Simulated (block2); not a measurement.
# NO2 (nitrogen dioxide): DMRG/STO-6G

What is the energy change on altering one bond length of NO2 (nitrogen dioxide) at DMRG/STO-6G? 

Program for the calculation: block2 0.5.4.

2 further runs of the same task are left out: 2 set aside as unsound or not needed. Runs told in other sessions of the task aren't counted.

## (1) Starting point

NO2 has 3 atoms, charge 0, and is taken as a doublet. SMILES: `[O]N=O`. The shape is that of a PBE0-D4/def2-TZVP optimisation.

Bond lengths: O1–N2 1.183 Å, N2–O3 1.183 Å. Angles: O1–N2–O3 134.8°.

## (2) A single-point energy at DMRG/STO-6G

The input, integrals.py:

```python
from pyscf import ao2mo, cc, dft, gto, mcscf, mp, scf
from pyscf.tools import fcidump

geom = """
O      0.209760    -1.082190     0.000620
N     -0.265470    -0.009110    -0.145890
O      0.055690     1.091300     0.145270
"""
mol = gto.M(
    atom=geom,
    basis="sto-6g",
    spin=1,
    verbose=3,
)
print("nao = %d" % (mol.nao))
mf = scf.ROHF(mol)
mf.conv_tol = 1e-10
mf.max_cycle = 200
mf.kernel()
if not mf.converged:
    mf = mf.newton().run(mf.mo_coeff, mf.mo_occ)
print("SCF energy = %.10f" % (mf.e_tot))
# single-reference ladder for comparison
ref = scf.UHF(mol).run(mf.make_rdm1(), conv_tol=1e-10)
pt = mp.MP2(ref, frozen=3).run()
mycc = cc.CCSD(ref, frozen=3)
mycc.max_cycle = 150
mycc.kernel()
print("E(MP2) = %.10f" % (pt.e_tot))
if mycc.converged:
    print("E(CCSD) = %.10f" % (mycc.e_tot))
    print("CCSD(T) total energy = %.10f" % (mycc.e_tot + mycc.ccsd_t()))
# a few density functionals on the same geometry and basis
ks = dft.UKS(mol, xc="pbe0").set(conv_tol=1e-9, verbose=3).run(mf.make_rdm1())
if ks.converged:
    print("E(PBE0) = %.8f" % (ks.e_tot))
ks = dft.UKS(mol, xc="b3lyp").set(conv_tol=1e-9, verbose=3).run(mf.make_rdm1())
if ks.converged:
    print("E(B3LYP) = %.8f" % (ks.e_tot))
ks = dft.UKS(mol, xc="r2scan").set(conv_tol=1e-9, verbose=3).run(mf.make_rdm1())
if ks.converged:
    print("E(r2SCAN) = %.8f" % (ks.e_tot))
ks = dft.UKS(mol, xc="tpssh").set(conv_tol=1e-9, verbose=3).run(mf.make_rdm1())
if ks.converged:
    print("E(TPSSh) = %.8f" % (ks.e_tot))
ks = dft.UKS(mol, xc="tpss").set(conv_tol=1e-9, verbose=3).run(mf.make_rdm1())
if ks.converged:
    print(f"E(TPSS) = {ks.e_tot:.8f}")
# CCSD natural orbitals
occ_no, mo = mcscf.addons.make_natural_orbitals(cc.CCSD(mf.to_uhf(), frozen=3).run())
mf.mo_coeff = mo
# FCIDUMP for the DMRG program
cas = mcscf.CASCI(mf, 12, 17)
h1, ecore = cas.get_h1eff()
fcidump.from_integrals("FCIDUMP", h1, cas.get_h2eff(), 12, 17, nuc=ecore, ms=1)
# FCI check
ci = mcscf.CASCI(mf, 12, (9, 8))
ci.fix_spin_(ss=0.75)
ci.fcisolver.conv_tol = 1e-10
ci.fcisolver.max_cycle = 200
ci.kernel()
print(f"exact diagonalisation = {ci.e_tot:.10f}")
```

The input, block.conf:

```
sym c1
orbitals FCIDUMP
nelec 17
spin 1
irrep 1
occ 2 2 2 2 2 2 2 2 1 0 0 0
cbias 0.2
schedule
0 25 1E-08 1E-04
2 50 1E-08 1E-04
4 100 1E-08 1E-05
7 100 1E-09 0.0
end
maxiter 13
sweep_tol 1E-06
fiedler
mem 2g
num_thrds 1
prefix ./tmp
outputlevel 1
```

Launch:

```
$ python integrals.py && block2main block.conf
```

Standard output:

```text
$ python integrals.py
[... 2 lines left out ...]
SCF energy = -203.2040495272
[... 7 lines left out ...]
CCSD(T) total energy = -203.4244986354
[... 2 lines left out ...]
converged SCF energy = -204.190673752651  <S^2> = 0.75175378  2S+1 = 2.001753
[... 3 lines left out ...]
converged SCF energy = -204.249961763264  <S^2> = 0.75160894  2S+1 = 2.0016083
[... 41 lines left out ...]
integral sym error =            0
[... 24 lines left out ...]
Sweep =    3 | Direction = backward | Bond dimension =   50 | Noise =  1.00e-04 | Dav threshold =  1.00e-08
Time elapsed =      1.551 | E =    -203.4267940710 | DE = -2.23e-03 | DW = 1.28086e-04

Sweep =    4 | Direction =  forward | Bond dimension =  100 | Noise =  1.00e-05 | Dav threshold =  1.00e-08
Time elapsed =      2.583 | E =    -203.4273176875 | DE = -5.24e-04 | DW = 1.20032e-05

Sweep =    5 | Direction = backward | Bond dimension =  100 | Noise =  1.00e-05 | Dav threshold =  1.00e-08
Time elapsed =      4.005 | E =    -203.4274135849 | DE = -9.59e-05 | DW = 1.37313e-05

Sweep =    6 | Direction =  forward | Bond dimension =  100 | Noise =  1.00e-05 | Dav threshold =  1.00e-08
Time elapsed =      5.325 | E =    -203.4274139371 | DE = -3.52e-07 | DW = 1.81693e-05

Sweep =    7 | Direction = backward | Bond dimension =  100 | Noise =  0.00e+00 | Dav threshold =  1.00e-09
Time elapsed =      6.599 | E =    -203.4274171897 | DE = -3.25e-06 | DW = 1.24694e-05

Sweep =    8 | Direction =  forward | Bond dimension =  100 | Noise =  0.00e+00 | Dav threshold =  1.00e-09
Time elapsed =      7.861 | E =    -203.4274171883 | DE = 1.39e-09 | DW = 1.70026e-05

Final canonical form =  LLLLLLLLLLLC 10
DMRG Energy = -203.427417188318941
```

Wall time 20 s (1 thread of Arm Neoverse V1, shared host); peak memory 0.19 GiB.

## (3) The distorted shape: a single-point energy at DMRG/STO-6G

The input, make_fcidump.py:

```python
from pyscf import ao2mo, cc, dft, gto, mcscf, mp, scf
from pyscf.tools import fcidump

mol = gto.M(atom="""
O
N 1 1.182713
O 2 1.5375 1 134.7938
""", basis="sto-6g", charge=0, spin=1, verbose=3, max_memory=2000)
print("nao                            = %d" % (mol.nao))
mf = scf.ROHF(mol)
mf.conv_tol = 1e-10
mf.max_cycle = 200
mf.kernel()
if not mf.converged:
    mf = mf.newton().run(mf.mo_coeff, mf.mo_occ)
print(f"reference energy               = {mf.e_tot:.10f}")
ref = scf.UHF(mol).run(mf.make_rdm1(), conv_tol=1e-10)
pt = mp.MP2(ref, frozen=3).run()
mycc = cc.CCSD(ref, frozen=3)
mycc.max_cycle = 150
mycc.kernel()
print("MP2 total energy               = %.10f" % (pt.e_tot))
if mycc.converged:
    print(f"E(CCSD)                        = {mycc.e_tot:.10f}")
    print(f"E(CCSD(T))                     = {mycc.e_tot + mycc.ccsd_t():.10f}")
ks = dft.UKS(mol, xc="pbe0").set(conv_tol=1e-9, verbose=3).run(mf.make_rdm1())
if ks.converged:
    print("E(PBE0)                        = %.8f" % (ks.e_tot))
ks = dft.UKS(mol, xc="b3lyp").set(conv_tol=1e-9, verbose=3).run(mf.make_rdm1())
if ks.converged:
    print(f"E(B3LYP)                       = {ks.e_tot:.8f}")
ks = dft.UKS(mol, xc="r2scan").set(conv_tol=1e-9, verbose=3).run(mf.make_rdm1())
if ks.converged:
    print(f"E(r2SCAN)                      = {ks.e_tot:.8f}")
ks = dft.UKS(mol, xc="tpssh").set(conv_tol=1e-9, verbose=3).run(mf.make_rdm1())
if ks.converged:
    print("E(TPSSh)                       = %.8f" % (ks.e_tot))
ks = dft.UKS(mol, xc="tpss").set(conv_tol=1e-9, verbose=3).run(mf.make_rdm1())
if ks.converged:
    print("E(TPSS)                        = %.8f" % (ks.e_tot))
occ_no, mo = mcscf.addons.make_natural_orbitals(mp.MP2(mf.to_uhf(), frozen=3).run())
mf.mo_coeff = mo
cas = mcscf.CASCI(mf, 12, 17)
h1, ecore = cas.get_h1eff()
fcidump.from_integrals("FCIDUMP", h1, cas.get_h2eff(), 12, 17, nuc=ecore, ms=1)
ci = mcscf.CASCI(mf, 12, (9, 8))
ci.fix_spin_(ss=0.75)
ci.fcisolver.conv_tol = 1e-10
ci.fcisolver.max_cycle = 200
ci.kernel()
print(f"E(FCI)                         = {ci.e_tot:.10f}")
```

The input, input.conf:

```
sym c1
orbitals FCIDUMP
nelec 17
spin 1
irrep 1
schedule
0 50 1E-07 1E-04
2 75 1E-07 1E-04
4 100 1E-07 1E-05
8 100 1E-08 0.0
end
maxiter 14
sweep_tol 1E-06
noreorder
mem 1g
num_thrds 1
prefix ./tmp
outputlevel 2
onepdm
```

Launch:

```
$ python make_fcidump.py && block2main input.conf
```

Standard output:

```text
$ python make_fcidump.py
[... 2 lines left out ...]
reference energy               = -203.1707302167
[... 128 lines left out ...]
 --> Site =    1-   2 .. Mmps =   10 Ndav =   1 E =   -203.4235388230 Error = 0.00e+00 FLOPS = 6.02e+08 Tdav = 0.00 T = 0.01
[... 59 lines left out ...]
 <-- Site =    9-  10 .. Mmps =   10 Ndav =   1 E =   -203.4359485884 Error = 0.00e+00 FLOPS = 1.08e+09 Tdav = 0.00 T = 0.01
[... 59 lines left out ...]
 --> Site =    1-   2 .. Mmps =   10 Ndav =   1 E =   -203.4364791078 Error = 0.00e+00 FLOPS = 1.14e+09 Tdav = 0.00 T = 0.01
[... 59 lines left out ...]
 <-- Site =    9-  10 .. Mmps =   10 Ndav =   1 E =   -203.4364822773 Error = 0.00e+00 FLOPS = 7.80e+08 Tdav = 0.00 T = 0.01
[... 76 lines left out ...]
 <-- Site =    5-   6 .. Nterms =           13 Error =  0.000042444895/ 0.000000000000 FLOPS = 3.17e+09 Tmult = 0.00 T = 0.01
 <-- Site =    4-   5 .. Nterms =           15 Error =  0.000000934681/ 0.000000000000 FLOPS = 2.56e+09 Tmult = 0.00 T = 0.01
 <-- Site =    3-   4 .. Nterms =           17 Error =  0.000000000000/ 0.000000000000 FLOPS = 1.96e+09 Tmult = 0.00 T = 0.01
 <-- Site =    2-   3 .. Nterms =           19 Error =  0.000000000000/ 0.000000000000 FLOPS = 1.46e+09 Tmult = 0.00 T = 0.01
 <-- Site =    1-   2 .. Nterms =           21 Error =  0.000000000000/ 0.000000000000 FLOPS = 1.01e+09 Tmult = 0.00 T = 0.01
 <-- Site =    0-   1 .. Nterms =           23 Error =  0.000000000000/ 0.000000000000 FLOPS = 8.38e+08 Tmult = 0.00 T = 0.01
[... 7 lines left out ...]
NPDM Sorting | Nsites =    12 | Nmaxops =  2 | DotSite = 2 | SymbolFree = T | Compressed = T | LowMem = F | Mem = 1.12 KB
 Site =     0 ..  T = 0.000
 Site =     1 ..  T = 0.000
 Site =     2 ..  T = 0.000
 Site =     3 ..  T = 0.000
 Site =     4 ..  T = 0.000
 Site =     5 ..  T = 0.000
 Site =     6 ..  T = 0.000
 Site =     7 ..  T = 0.000
 Site =     8 ..  T = 0.000
 Site =     9 ..  T = 0.000
 Site =    10 ..  T = 0.000
Ttotal =      0.001

DMRG OCC =   1.997 1.991 1.983 1.803 1.855 1.910 1.939 1.906 1.069 0.243 0.247 0.054
```

It took 40 s on 1 thread of Arm Neoverse V1, shared host; peak memory 0.2 GiB.

## (4) What came out

Level: DMRG/STO-6G, 3 core orbitals frozen.

| quantity | value |
| --- | --- |
| run 1, DMRG/STO-6G: total energy | -203.42742 Eh |
| distorted shape: total energy | -203.43811 Eh |
| energy change with the N2–O3 bond stretched from 1.183 to 1.538 Å | -0.291 eV |

**Reading.** With the N2–O3 bond stretched from 1.183 to 1.538 Å the energy falls by 0.29 eV (28.1 kJ/mol). The first shape isn't relaxed at this level, so the change isn't measured from a minimum. The minimal basis adds a large error of its own.
